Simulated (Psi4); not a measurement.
# CH4Mg (MgMeH) at 6 levels

Aim: a comparison of 6 runs (HF/pcseg-1, HF/def2-SVP, B3LYP/6-31G*, B3LYP/pcseg-1, CEPA(1)/LANL2DZ, CC2/jun-cc-pV(D+d)Z) of CH4Mg (MgMeH). 

Program for the calculation: Psi4 1.11.

### 1 Starting point

CH4Mg has 6 atoms, charge 0, and is taken as a singlet. SMILES: `[H][Mg][CH3]`. Geometry: a GFN2-xTB relaxation, a rough one for these elements and not checked as a minimum.

Bond lengths: Mg1–C2 2.104 Å, C2–H3 1.090 Å, C2–H4 1.091 Å, C2–H5 1.097 Å, Mg1–H6 1.684 Å. Angles: Mg1–C2–H3 118.0°, Mg1–C2–H4 114.7°, Mg1–C2–H5 103.1°, C2–Mg1–H6 143.9°, H3–C2–H4 106.8°, H3–C2–H5 106.8°, H4–C2–H5 106.6°.

### 2 A single-point energy at HF/pcseg-1 (run 1)

The input, run.py:

```python
import psi4

psi4.set_memory('1600 MB')
psi4.set_num_threads(1)
psi4.core.set_output_file('run.log', False)

molecule = psi4.geometry("""
Mg     0.39294965     0.63806603    -2.52344578
C      0.09185959     0.14932616     1.41117188
H     -0.61463342     1.72717188     2.52932283
H      1.81657483    -0.50861979     2.33069372
H     -1.29635212    -1.38070950     1.58984549
H     -0.39039852    -0.62521589    -5.33760703
units bohr
symmetry c1
""")

psi4.set_options({
    'basis': 'pcseg-1',
    'puream': True,
    'e_convergence': 1e-09,
    'd_convergence': 1e-08,
    'scf_type': 'pk',
})

e, wfn = psi4.energy('scf', molecule=molecule, return_wfn=True)
psi4.oeprop(wfn, 'WIBERG_LOWDIN_INDICES', 'LOWDIN_CHARGES', 'MAYER_INDICES', title='SCF')
print(f'total energy {e:.8f} hartree = {e * 27.211386:.5f} eV')
```

Command:

```
$ python run.py
```

run.log:

```text
[...]
  Running in c1 symmetry.
[...]
  Nuclear repulsion =   39.819958610248548
[...]
  Multiplicity = 1
[...]
  Nalpha       = 11
  Nbeta        = 11
[...]
    Number of basis functions: 44
[...]
   @RHF iter   1:  -239.61592125595985   -8.25661e-01   9.35243e-03 ADIIS/DIIS
[...]
   @RHF iter  10:  -239.72385921853669   -6.42331e-12   5.67534e-09 DIIS
[...]
    Orbital Energies [Eh]
    ---------------------
    Doubly Occupied:
       1A    -49.015292     2A    -11.162145     3A     -3.773221
       4A     -2.299105     5A     -2.299036     6A     -2.297644
       7A     -0.881838     8A     -0.510707     9A     -0.509722
      10A     -0.407764    11A     -0.347529
[...]
  @RHF Final Energy:  -239.72385921853669
   => Energetics <=
    Nuclear Repulsion Energy =             39.8199586102485483
    One-Electron Energy =                -412.0796319857355456
    Two-Electron Energy =                 132.5358141569503232
    Total Energy =                       -239.7238592185366883
[...]
 Multipole Moments:
 ------------------------------------------------------------------------------------
     Multipole            Electronic (a.u.)      Nuclear  (a.u.)        Total (a.u.)
 ------------------------------------------------------------------------------------
 L = 1.  Multiply by 2.5417464519 to convert [e a0] to [Debye]
 Dipole X            :          1.2571865           -0.7372454            0.5199411
 Dipole Y            :          2.0358585           -1.1972932            0.8385653
 Dipole Z            :         -2.8035783            2.6468600           -0.1567183
 Magnitude           :                                                    0.9990451
[...]
```

The script printed:

```text
total energy -239.72385922 hartree = -6523.21847 eV
```

Wall time 1.5 s (1 thread of AMD EPYC 9R45 (Zen 5), shared host); peak memory 0.19 GiB.

### 3 Energy and forces at HF/def2-SVP (run 2)

The input, ch4mg.xyz:

```xyz
6
CH4Mg
Mg     0.207940     0.337650    -1.335350
C      0.048610     0.079020     0.746760
H     -0.325250     0.913980     1.338460
H      0.961290    -0.269150     1.233350
H     -0.686000    -0.730640     0.841310
H     -0.206590    -0.330850    -2.824540
```

The input, ch4mg.py:

```python
import psi4

psi4.set_memory(1600000000)
psi4.set_num_threads(1)
psi4.core.set_output_file('psi4.out', False)

with open('ch4mg.xyz') as f:
    atoms = ''.join(f.readlines()[2:])
m = psi4.geometry('0 1\n' + atoms + 'symmetry c1')

psi4.set_options({
    'basis': 'def2-SVP',
    'reference': 'rhf',
    'puream': True,
    'e_convergence': 1e-09,
    'd_convergence': 1e-08,
    'scf_type': 'pk',
})

energy_value = psi4.gradient("scf")
print('gradient / Eh bohr^-1')
print(energy_value.np.round(6))
```

Command:

```
$ python ch4mg.py
```

psi4.out:

```text
[...]
  Running in c1 symmetry.
[...]
  Nuclear repulsion =   39.819958608889195
[...]
  Multiplicity = 1
[...]
  Nalpha       = 11
  Nbeta        = 11
[...]
    Number of basis functions: 52
[...]
   @RHF iter   1:  -239.55953160732145   -6.84919e-01   7.74692e-03 ADIIS/DIIS
[...]
   @RHF iter  10:  -239.66157842910297   -1.38982e-11   6.37069e-09 DIIS
[...]
    Orbital Energies [Eh]
    ---------------------
    Doubly Occupied:
       1A    -49.021504     2A    -11.175943     3A     -3.769314
       4A     -2.290031     5A     -2.289885     6A     -2.288043
       7A     -0.872612     8A     -0.510940     9A     -0.509912
      10A     -0.405931    11A     -0.347776
[...]
  @RHF Final Energy:  -239.66157842910297
   => Energetics <=
    Nuclear Repulsion Energy =             39.8199586088891948
    One-Electron Energy =                -411.9992946552525837
    Two-Electron Energy =                 132.5177576172604290
    Total Energy =                       -239.6615784291029740
[...]
 Multipole Moments:
 ------------------------------------------------------------------------------------
     Multipole            Electronic (a.u.)      Nuclear  (a.u.)        Total (a.u.)
 ------------------------------------------------------------------------------------
 L = 1.  Multiply by 2.5417464519 to convert [e a0] to [Debye]
 Dipole X            :          1.2405288           -0.7372454            0.5032834
 Dipole Y            :          2.0088745           -1.1972932            0.8115813
 Dipole Z            :         -2.7031702            2.6468600           -0.0563102
 Magnitude           :                                                    0.9566239
[...]
  -Total Gradient:
     Atom            X                  Y                   Z
    ------   -----------------  -----------------  -----------------
       1        0.005262854252     0.008409406568    -0.005408444627
       2       -0.001926041828    -0.002991303035    -0.001158676577
       3        0.001140664922    -0.003143601161    -0.001326401128
       4       -0.002773922521     0.000799178924    -0.000847536347
       5        0.000621378927     0.000625314345    -0.000206912298
       6       -0.002324933752    -0.003698995639     0.008947970978
[...]
```

Standard output:

```text
gradient / Eh bohr^-1
[[ 0.005263  0.008409 -0.005408]
 [-0.001926 -0.002991 -0.001159]
 [ 0.001141 -0.003144 -0.001326]
 [-0.002774  0.000799 -0.000848]
 [ 0.000621  0.000625 -0.000207]
 [-0.002325 -0.003699  0.008948]]
```

It took 1.8 s on 1 thread of AMD EPYC 9R45 (Zen 5), shared host; peak memory 0.19 GiB.

Runs 3 to 5 aren't shown in full; the table further down has their settings and results.

### 4 A single-point energy at CC2/jun-cc-pV(D+d)Z (run 6)

The input, job.inp:

```
memory 1.6 GB

molecule molecule1 {
  0 1
  Mg     0.39294965     0.63806603    -2.52344578
  C      0.09185959     0.14932616     1.41117188
  H     -0.61463342     1.72717188     2.52932283
  H      1.81657483    -0.50861979     2.33069372
  H     -1.29635212    -1.38070950     1.58984549
  H     -0.39039852    -0.62521589    -5.33760703
  units bohr
  no_reorient
  no_com
}

set {
  reference    rhf
  freeze_core  true
  scf_type     pk
  soscf        true
  df_scf_guess false
}

energy("cc2/jun-cc-pV(D+d)Z")
```

Command:

```
$ psi4 -n 1 job.inp job.out
```

job.out:

```text
[...]
  Running in c1 symmetry.
[...]
  Nuclear repulsion =   39.819958610248555
[...]
  Multiplicity = 1
[...]
  Nalpha       = 11
  Nbeta        = 11
[...]
    Number of basis functions: 65
[...]
   @RHF iter   1:  -239.64120789123783   -7.23783e-01   7.07703e-03 ADIIS/DIIS
[...]
   @RHF iter   6:  -239.76629734695098   -1.87583e-12   2.21551e-10 SOSCF, nmicro=conv
[...]
    Orbital Energies [Eh]
    ---------------------
    Doubly Occupied:
       1A    -49.015465     2A    -11.175836     3A     -3.759382
       4A     -2.279172     5A     -2.278853     6A     -2.275079
       7A     -0.882697     8A     -0.509490     9A     -0.508530
      10A     -0.406856    11A     -0.345695
[...]
  @RHF Final Energy:  -239.76629734695098
   => Energetics <=
    Nuclear Repulsion Energy =             39.8199586102485554
    One-Electron Energy =                -412.2984032228254705
    Two-Electron Energy =                 132.7121472656259584
    Total Energy =                       -239.7662973469509780
[...]
 Multipole Moments:
 ------------------------------------------------------------------------------------
     Multipole            Electronic (a.u.)      Nuclear  (a.u.)        Total (a.u.)
 ------------------------------------------------------------------------------------
 L = 1.  Multiply by 2.5417464519 to convert [e a0] to [Debye]
 Dipole X            :         -4.2814827            4.7817441            0.5002614
 Dipole Y            :         -6.9580869            7.7653760            0.8072891
 Dipole Z            :         20.6055321          -20.7020631           -0.0965310
 Magnitude           :                                                    0.9546180
[...]
      * MP2 total energy                      = -239.960266820628732
[...]
```

Wall time 7.2 s (1 thread of AMD EPYC 9R45 (Zen 5), shared host); peak memory 0.34 GiB.

### 5 The series

```csv
run,level,task,Cartesian functions,core potential,energy (Eh),dipole moment (D),HOMO energy (eV),LUMO energy (eV),wall time
1,HF/pcseg-1,energy,no,none,-239.723859,2.54,-9.46,1.27,1.5 s
2,HF/def2-SVP,gradient,no,none,-239.661578,2.43,-9.46,0.87,1.8 s
3,B3LYP/6-31G* (Cartesian functions),energy,yes,none,-240.562418,1.98,-6.29,-1.30,6 s
4,B3LYP/pcseg-1,gradient,no,none,-240.558814,2.12,-6.48,-1.12,6.6 s
5,"CEPA(1)/LANL2DZ (core potential, Cartesian functions)",energy,yes,LANL2DZ,-41.063408,–,-9.42,0.98,2.7 s
6,CC2/jun-cc-pV(D+d)Z,energy,no,none,-239.961537,–,-9.41,0.23,7.2 s
```

### 6 Results

```
                                          quantity          value
          run 6: ground-state or mean-field energy  -239.96154 Eh
        run 6: HOMO energy (Hartree–Fock orbitals)       -9.41 eV
        run 6: LUMO energy (Hartree–Fock orbitals)        0.23 eV
      run 6: HOMO–LUMO gap (Hartree–Fock orbitals)        9.63 eV
run 6: correlation energy (6 core orbitals frozen)     -195.2 mEh
                              run 6: T1 diagnostic          0.010
```

**Reading.** Among the runs that give it from their own density at one geometry, the dipole moment runs from 1.98 D (B3LYP/6-31G*) to 2.54 D (HF/pcseg-1). The two ends differ in method and basis. Among the like runs compared (one geometry, species and surroundings), the HOMO–LUMO gap runs from 5.00 eV (B3LYP/6-31G*) to 10.73 eV (HF/pcseg-1). Some runs of one species differ in core potentials or relativity; totals across that change don't compare. All runs together took 26 s, the longest 7.2 s.
